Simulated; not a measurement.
The input, for the program:

```yaml
crystal:
  periodic: [false, false, false]
  atoms:
    - {symbol: Si, position_ang: [0.000000, 0.000000, 1.780655]}
    - {symbol: B, position_ang: [0.000000, 0.000000, -0.297345]}
    - {symbol: H, position_ang: [0.000000, 0.000000, -1.483311]}
basis:
  gaussian: {orbitals: 6-31G}
correlation: {active_space: {ras: {orbitals: [4, 0, 14], electrons: 8, max_holes: 3, max_particles: 3}, fixed_orbitals: true}}
output: {forces: true}
```

```sh
$ dft run in.yaml --threads 1 --pin off --events-out ev --progress --plain --max-ram 2393MiB
```

Log:

```
298 factors; integrals over basis functions are off by at most 2.5e-4 eV
mean field evaluation 1: about -8543.5680 eV, gradient 8.8e0 eV
mean field evaluation 2: about -8543.5681 eV, gradient 8.8e0 eV
mean field evaluation 4: about -8544.0756 eV, gradient 1.4e0 eV
mean field evaluation 8: about -8544.0906 eV, gradient 1.9e-3 eV
mean field evaluation 16: about -8544.0906 eV, gradient 7.8e-5 eV
mean field -8544.09060100 eV, -313.9895381943 hartree, gradient 3.8e-6 eV, S^2 0.000000; 2 other end points of the search recorded, 0 dependent functions left out
reference -8544.09060100 eV, -313.9895381943 hartree; 10, 10 occupied and 14, 14 virtual orbitals, 298 factors
state -8547.31940523 eV, -314.1081945609 hartree
the calculation of the forces begins
Total energy: -8547.31940523 eV, -314.1081945609 hartree
Atom 0 at     0.000000     0.000000     1.780655 Å, force    -0.000000     0.000000    -1.493292 eV/Å
Atom 1 at     0.000000     0.000000    -0.297345 Å, force     0.000000    -0.000000     1.761280 eV/Å
Atom 2 at     0.000000     0.000000    -1.483311 Å, force    -0.000000    -0.000000    -0.267988 eV/Å
Dipole moment:    -0.000000    -0.000000    -0.203959 e Å
```

Natural occupations: 1.9736 1.9695 1.9453 0.9548 0.9512 0.0638 0.0634 0.0363 0.0156 0.0063 0.0047 0.0041 0.0040 0.0027 0.0016 0.0014 0.0013 0.0005.

Forces (eV/Å):
```
Si   0.000  0.000 -1.493
B    0.000  0.000  1.761
H    0.000  0.000 -0.268
```

Ran on 1 thread of Arm Neoverse V2, shared host: 0.93 s wall, 0.08 GiB peak host memory.
